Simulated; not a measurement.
Input file:

```yaml
crystal:
  periodic: [false, false, false]
  atoms:
    - {symbol: O, position_ang: [0.000000, 0.000000, 1.321709]}
    - {symbol: C, position_ang: [0.000000, 0.000000, 0.095178]}
    - {symbol: C, position_ang: [0.000000, 1.285490, -0.700224]}
    - {symbol: C, position_ang: [0.000000, -1.285490, -0.700224]}
    - {symbol: H, position_ang: [0.000000, 2.134917, -0.017347]}
    - {symbol: H, position_ang: [0.000000, -2.134917, -0.017347]}
    - {symbol: H, position_ang: [-0.881086, 1.331548, -1.347895]}
    - {symbol: H, position_ang: [0.881086, 1.331548, -1.347895]}
    - {symbol: H, position_ang: [0.881086, -1.331548, -1.347895]}
    - {symbol: H, position_ang: [-0.881086, -1.331548, -1.347895]}
basis:
  gaussian: {orbitals: "6-31G*"}
magnetization: {spin_polarized: false}
correlation: {method: ccsdt_q, electrons: outside_noble_gas}
```

```sh
$ dft run in.yaml --threads 2 --pin off --events-out ev --progress --plain --max-ram 24576MiB --backend cuda --devices 0, --max-vram 18GiB
```

(1) Roughly how long does this take on 2 threads of AMD EPYC 7R13 with a shared H100 80 GB, shared host, and how much host memory?

```
1401 factors; integrals over basis functions are off by at most 2.0e-7 eV
mean field evaluation 1: about -5219.9596 eV, gradient 3.9e1 eV
mean field evaluation 2: about -5219.9620 eV, gradient 3.9e1 eV
mean field evaluation 4: about -5223.4157 eV, gradient 4.4e0 eV
mean field evaluation 8: about -5223.4941 eV, gradient 1.9e-1 eV
mean field evaluation 16: about -5223.4813 eV, gradient 1.5e0 eV
mean field -5223.49430447 eV, -191.9598750778 hartree, gradient 3.6e-6 eV, S^2 0.000000; 0 other end points of the search recorded, 0 dependent functions left out
4 core orbitals not correlated: weight in the atoms' cores, before any rotation towards them, 1.000 or more for the frozen orbitals, at most 0.000 for the correlated occupied ones
reference -5223.49430447 eV, -191.9598750778 hartree; 12, 12 occupied and 56, 56 virtual orbitals, 1401 factors
second order -15.34786217 eV of doubles, -0.00000000 eV of singles
cycle   1  -15.72590218 eV  change   -3.8e-1 eV  update   1.2e-1
cycle   2  -16.42518730 eV  change   -7.0e-1 eV  update   5.9e-2
cycle   3  -16.87434463 eV  change   -4.5e-1 eV  update   2.4e-2
cycle   4  -16.85377725 eV  change    2.1e-2 eV  update   7.5e-3
cycle   5  -16.84351444 eV  change    1.0e-2 eV  update   3.8e-3
cycle   6  -16.84637981 eV  change   -2.9e-3 eV  update   1.5e-3
cycle   7  -16.84810499 eV  change   -1.7e-3 eV  update   5.0e-4
cycle   8  -16.84809380 eV  change    1.1e-5 eV  update   2.6e-4
cycle   9  -16.84795385 eV  change    1.4e-4 eV  update   8.9e-5
cycle  10  -16.84809735 eV  change   -1.4e-4 eV  update   3.8e-5
cycle  11  -16.84799777 eV  change    1.0e-4 eV  update   1.9e-5
cycle  12  -16.84799356 eV  change    4.2e-6 eV  update   5.7e-6
cycle  13  -16.84799617 eV  change   -2.6e-6 eV  update   2.4e-6
perturbative correction -0.03641799 eV, -0.0013383363 hartree
Total energy: -5240.37871863 eV, -192.5803658534 hartree
```

Results:

(1) 30 s wall and 0.81 GiB.
